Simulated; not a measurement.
## Pyrite RuS2

Method: r²SCAN (PAW).

Run with plane-wave cutoff 560 eV, 6×6×6 k mesh, Fermi–Dirac smearing 0.01 eV, no spin polarisation, scalar-relativistic PAW data made under PBE.

Cell (measured lattice):

```
CELL_PARAMETERS angstrom
      5.61000     0.00000     0.00000
      0.00000     5.61000     0.00000
      0.00000     0.00000     5.61000
ATOMIC_POSITIONS crystal
  Ru 0.00000 0.50000 0.50000
  Ru 0.50000 0.00000 0.50000
  Ru 0.00000 0.00000 0.00000
  Ru 0.50000 0.50000 0.00000
  S  0.61378 0.88622 0.11378
  S  0.11378 0.61378 0.88622
  S  0.61378 0.61378 0.61378
  S  0.38622 0.38622 0.38622
  S  0.88622 0.11378 0.61378
  S  0.88622 0.38622 0.11378
  S  0.11378 0.88622 0.38622
  S  0.38622 0.11378 0.88622
```

For pyrite RuS2, the band gap comes out as 0.69 eV and the smallest direct gap on the k points sampled is 0.99 eV.

Note: cell and atoms aren't relaxed at this level (largest force component 0.15 eV/Å, pressure 2.2 GPa).

Spin–orbit coupling is not included.

Computed values are for the static lattice.

The program is a code for electronic structure.
